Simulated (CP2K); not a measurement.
# PH (SMILES [PH]) at UB3LYP/6-31G(d) (spherical functions)

Aim: the energy change on altering one bond length of PH at UB3LYP/6-31G* (spherical functions), from 2 runs. 

The calculation is run with CP2K 2026.2.

4 further runs of the same task are left out: 3 that didn't finish, 1 set aside as unsound or not needed.

## Step 1: The system as given

The species is PH (2 atoms), meant as a triplet with charge 0. As SMILES, `[PH]`. The coordinates come from a PBE0-D4/def2-TZVP relaxation.

Bond lengths: P1–H2 1.428 Å.

## Step 2: The energy at UB3LYP/6-31G(d) (spherical functions)

qs.inp

```
&FORCE_EVAL
 METHOD QUICKSTEP
 &DFT
  BASIS_SET_FILE_NAME ./6_31gs.basis
  POTENTIAL_FILE_NAME POTENTIAL
  MULTIPLICITY 3
  UKS T
  &QS
   METHOD GAPW
   EPS_DEFAULT 1.0E-10
  &END QS
  &MGRID
   CUTOFF 280
   REL_CUTOFF 50
   NGRIDS 4
  &END MGRID
  &POISSON
   PERIODIC NONE
   POISSON_SOLVER MULTIPOLE
  &END POISSON
  &SCF
   SCF_GUESS ATOMIC
   EPS_SCF 1.0E-06
   MAX_SCF 40
   &OT
    MINIMIZER CG
    PRECONDITIONER FULL_ALL
   &END OT
   &OUTER_SCF
    EPS_SCF 1.0E-06
    MAX_SCF 8
   &END OUTER_SCF
  &END SCF
  &XC
   &XC_FUNCTIONAL
    &HYB_GGA_XC_B3LYP
    &END HYB_GGA_XC_B3LYP
   &END XC_FUNCTIONAL
   &HF
    FRACTION 0.2
    &SCREENING
     EPS_SCHWARZ 1.0E-10
    &END SCREENING
    &MEMORY
     MAX_MEMORY 1050
    &END MEMORY
   &END HF
  &END XC
  &PRINT
   &MOMENTS
    PERIODIC F
    REFERENCE COM
    MAX_MOMENT 1
   &END MOMENTS
   &MO_CUBES
    NLUMO 1
    NHOMO -1
    WRITE_CUBE F
   &END MO_CUBES
   &LOWDIN ON
   &END LOWDIN
   &HIRSHFELD OFF
   &END HIRSHFELD
   &MO_MOLDEN ON
    NDIGITS 8
    NLUMO 1
   &END MO_MOLDEN
  &END PRINT
 &END DFT
 &SUBSYS
  &CELL
   ABC 7 7 8.4
   PERIODIC NONE
  &END CELL
  &COORD
   P      0.000000     0.000000    -0.014610
   H      0.000000     0.000000     1.413680
  &END COORD
  &TOPOLOGY
   &CENTER_COORDINATES
   &END CENTER_COORDINATES
  &END TOPOLOGY
  &KIND P
   BASIS_SET 6-31Gs
   POTENTIAL ALL
   LEBEDEV_GRID 194
   RADIAL_GRID 100
  &END KIND
  &KIND H
   BASIS_SET 6-31Gs
   POTENTIAL ALL
   LEBEDEV_GRID 194
   RADIAL_GRID 100
  &END KIND
 &END SUBSYS
&END FORCE_EVAL

&GLOBAL
 PROJECT qs
 RUN_TYPE ENERGY
 PRINT_LEVEL MEDIUM
&END GLOBAL
```

Launch:

```
$ OMP_NUM_THREADS=1 cp2k.psmp qs.inp > qs.out
```

What it wrote:

```text
CP2K| version string:                                       CP2K version 2026.2
[...]
 GLOBAL| Method name                                                        CP2K
[...]
 GLOBAL| Run type                                                         ENERGY
[...]
 DFT| Spin unrestricted (spin-polarized) Kohn-Sham calculation               UKS
 DFT| Multiplicity                                                             3
[...]
 DFT| Charge                                                                   0
[...]
 FUNCTIONAL| HYB_GGA_XC_B3LYP:
[...]
 QS| Method:                                                                GAPW
[...]
 QS| Density cutoff [a.u.]:                                                140.0
[...]
 QS| Relative density cutoff [a.u.]:                                        25.0
[...]
                             - Atoms:                                          2
[...]
                             - Spherical basis functions:                     20
[...]
 Number of electrons:                                                          9
[...]
     1 OT CG       0.15E+00    1.6     0.53583731      -318.7085413401 -3.19E+02
[...]
     2 OT CG       0.24E+00    1.1     0.00000100      -341.8745297402 -1.53E-10
  *** SCF run converged in     2 steps ***
[...]
  Overlap energy of the core charge distribution:               0.00000007001735
  Self energy of the core charge distribution:               -149.01821384054983
  Core Hamiltonian energy:                                   -193.28475978167080
  Hartree energy:                                              40.87357129206163
  Exchange-correlation energy:                                 -5.50321183054727
  Hartree-Fock Exchange energy:                                -4.59348040477323
[...]
                     Mulliken Population Analysis
 #  Atom  Element  Kind  Atomic population (alpha,beta) Net charge  Spin moment
       1     P        1         8.523006     6.468190     0.008803     2.054816
       2     H        2         0.476994     0.531810    -0.008803    -0.054816
 # Total charge and spin        9.000000     7.000000     0.000000     2.000000
[...]
  Dipole moment [Debye]
    X=  0.2592972E-04 Y= -0.1595851E-04 Z=  0.6825697E+00  Total=      0.6825697
[...]
 HOMO - LUMO gap [eV] :    5.613986
 ENERGY| Total FORCE_EVAL ( QS ) energy [hartree]           -341.874529740205219
[...]
```

It took 2.4 min on 1 thread of Arm Neoverse V1, shared host; peak memory 0.38 GiB.

## Step 3: The distorted shape, same level

gas.inp

```
&GLOBAL
  PROJECT gas
  RUN_TYPE ENERGY
  PRINT_LEVEL MEDIUM
&END GLOBAL

&FORCE_EVAL
  METHOD Quickstep
  &DFT
    BASIS_SET_FILE_NAME ./6_31gs.basis
    POTENTIAL_FILE_NAME POTENTIAL
    CHARGE 0
    MULTIPLICITY 3
    SPIN_POLARIZED T
    &QS
      METHOD GAPW
      EPS_DEFAULT 1.0E-10
    &END QS
    # plane-wave cutoff in Ry
    &MGRID
      CUTOFF 280
      REL_CUTOFF 50
      NGRIDS 4
    &END MGRID
    # cluster boundary conditions
    &POISSON
      PERIODIC NONE
      POISSON_SOLVER MULTIPOLE
    &END POISSON
    # SCF settings
    &SCF
      SCF_GUESS ATOMIC
      EPS_SCF 1.0E-06
      MAX_SCF 40
      &OT ON
        MINIMIZER CG
        PRECONDITIONER FULL_SINGLE_INVERSE
        LINESEARCH 3PNT
      &END OT
      &OUTER_SCF
        EPS_SCF 1.0E-06
        MAX_SCF 10
      &END OUTER_SCF
    &END SCF
    # exchange and correlation
    &XC
      &XC_FUNCTIONAL
        &HYB_GGA_XC_B3LYP
        &END HYB_GGA_XC_B3LYP
      &END XC_FUNCTIONAL
      # exact exchange
      &HF
        FRACTION 0.2
        &SCREENING
          EPS_SCHWARZ 1.0E-10
          SCREEN_ON_INITIAL_P F
        &END SCREENING
        &INTERACTION_POTENTIAL
          POTENTIAL_TYPE COULOMB
        &END INTERACTION_POTENTIAL
        &MEMORY
          MAX_MEMORY 1050
        &END MEMORY
      &END HF
    &END XC
    &PRINT
      &MOMENTS
        PERIODIC F
        REFERENCE COM
        MAX_MOMENT 1
      &END MOMENTS
      &MO_CUBES
        NLUMO 5
        NHOMO -1
        WRITE_CUBE F
      &END MO_CUBES
      &LOWDIN ON
      &END LOWDIN
      &HIRSHFELD OFF
      &END HIRSHFELD
    &END PRINT
  &END DFT
  &SUBSYS
    &CELL
      ABC [angstrom] 7 7 8.6
      PERIODIC NONE
    &END CELL
    &COORD
      P      0.000000     0.000000    -0.228820
      H      0.000000     0.000000     1.413680
    &END COORD
    &TOPOLOGY
      &CENTER_COORDINATES
      &END CENTER_COORDINATES
    &END TOPOLOGY
    &KIND P
      BASIS_SET 6-31Gs
      POTENTIAL ALL
      LEBEDEV_GRID 194
      RADIAL_GRID 100
    &END KIND
    &KIND H
      BASIS_SET 6-31Gs
      POTENTIAL ALL
      LEBEDEV_GRID 194
      RADIAL_GRID 100
    &END KIND
  &END SUBSYS
&END FORCE_EVAL
```

Launch:

```
$ OMP_NUM_THREADS=1 cp2k.psmp -i gas.inp > gas.out 2>&1
```

What it wrote:

```text
CP2K| version string:                                       CP2K version 2026.2
[...]
 GLOBAL| Method name                                                        CP2K
[...]
 GLOBAL| Run type                                                         ENERGY
[...]
 DFT| Spin unrestricted (spin-polarized) Kohn-Sham calculation               UKS
 DFT| Multiplicity                                                             3
[...]
 DFT| Charge                                                                   0
[...]
 FUNCTIONAL| HYB_GGA_XC_B3LYP:
[...]
 QS| Method:                                                                GAPW
[...]
 QS| Density cutoff [a.u.]:                                                140.0
[...]
 QS| Relative density cutoff [a.u.]:                                        25.0
[...]
                             - Atoms:                                          2
[...]
                             - Spherical basis functions:                     20
[...]
 Number of electrons:                                                          9
[...]
     1 OT CG       0.64E-01    1.6     1.39930879      -316.3734562645 -3.16E+02
[...]
    26 OT CG       0.40E-02    1.1     0.00000094      -341.8633443913 -3.69E-12
  *** SCF run converged in    26 steps ***
[...]
  Overlap energy of the core charge distribution:               0.00000000028753
  Self energy of the core charge distribution:               -149.01821384054983
  Core Hamiltonian energy:                                   -193.38802048640684
  Hartree energy:                                              40.96683704940357
  Exchange-correlation energy:                                 -5.46920498015991
  Hartree-Fock Exchange energy:                                -4.58209971519517
[...]
                     Mulliken Population Analysis
 #  Atom  Element  Kind  Atomic population (alpha,beta) Net charge  Spin moment
       1     P        1         8.521290     6.448436     0.030274     2.072854
       2     H        2         0.478710     0.551564    -0.030274    -0.072854
 # Total charge and spin        9.000000     7.000000     0.000000     2.000000
[...]
  Dipole moment [Debye]
    X=  0.1447275E-04 Y= -0.3759192E-05 Z=  0.2854350E+00  Total=      0.2854350
[...]
 HOMO - LUMO gap [eV] :    5.384831
 ENERGY| Total FORCE_EVAL ( QS ) energy [hartree]           -341.863344391277337
[...]
```

Run time: 8.9 min. Hardware: 1 thread of Arm Neoverse V1, shared host; peak memory 0.38 GiB.

## Step 4: Results

At UB3LYP/6-31G* (spherical functions):

| quantity | value |
| --- | --- |
| first shape: total energy | -341.87453 Eh |
| first shape: dipole moment | 0.68 D |
| first shape: HOMO energy (highest over α and β) | -6.85 eV |
| first shape: LUMO energy (lowest over α and β) | -3.13 eV |
| first shape: ⟨S²⟩ | 2.005 |
| distorted shape: total energy | -341.86334 Eh |
| distorted shape: dipole moment | 0.29 D |
| distorted shape: HOMO energy (highest over α and β) | -6.93 eV |
| distorted shape: LUMO energy (lowest over α and β) | -3.19 eV |
| distorted shape: ⟨S²⟩ | 2.006 |
| energy change with the P1–H2 bond stretched from 1.428 to 1.643 Å | 0.304 eV |

What this shows: With the P1–H2 bond stretched from 1.428 to 1.643 Å the energy rises by 0.30 eV (29.4 kJ/mol). The first shape isn't relaxed at this level, so the change isn't measured from a minimum.
